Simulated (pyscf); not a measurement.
Elementary routes open to O=Ge=O (SMILES [O]=[Ge]=[O]) + H₂ (SMILES [H][H]) in the gas phase (singlet surface):
A. HO–Ge:–OH (SMILES [OH][Ge][OH]) [singlet] (H–H broken; H–O, H–O formed)
B. O=Ge: (SMILES [O]=[Ge]) [singlet] + H₂O (SMILES O) (Ge–O, H–H broken; H–O, H–O formed)
C. O=GeH–OH (SMILES [O]=[GeH][OH]) (H–H broken; Ge–H, H–O formed)

PySCF, gas phase, ωB97X-D3(BJ)/def2-SVP geometries.

Question: Rank the routes by free-energy barrier at 1200 K, lowest first, for ωB97M-D3(BJ)/def2-TZVP energies (ideal gas, 1 atm, RRHO with modes under 100 cm⁻¹ raised to 100, one conformer, R ln 2 for chiral ones without a mode under 150 cm⁻¹).

Answer: C (54.9 kcal/mol), B (70.5 kcal/mol), A (74.1 kcal/mol)

Route C is the fastest of these, ahead of the next by 15.6 kcal/mol. The most stable products are those of A (ΔG = -56.6 kcal/mol), whose barrier is 19.2 kcal/mol higher: the kinetic and the thermodynamic product differ. At 298 K C is still the fastest. A: On the product side the descent ends in a point that may be a rotor saddle (no frequency run), 2.2 kcal/mol over the lowest minimum found and 130.3 kcal/mol under the saddle at ωB97X-D3(BJ)/def2-TZVP. B: On the product side the descent ends in a bound adduct, 9.8 kcal/mol under the separated species and 110.3 kcal/mol under the saddle at ωB97X-D3(BJ)/def2-TZVP. C: On the product side the descent ends in a point that may be a rotor saddle (no frequency run), 3.4 kcal/mol over the lowest minimum found and 69.1 kcal/mol under the saddle at ωB97X-D3(BJ)/def2-TZVP. Only these routes are compared; each barrier is that of the saddle found, and lower ones may exist. 2 of the closed-shell references are unstable towards spin polarisation; treat their single-reference values with care. Elements up to Kr have no core potential and no relativistic terms here.
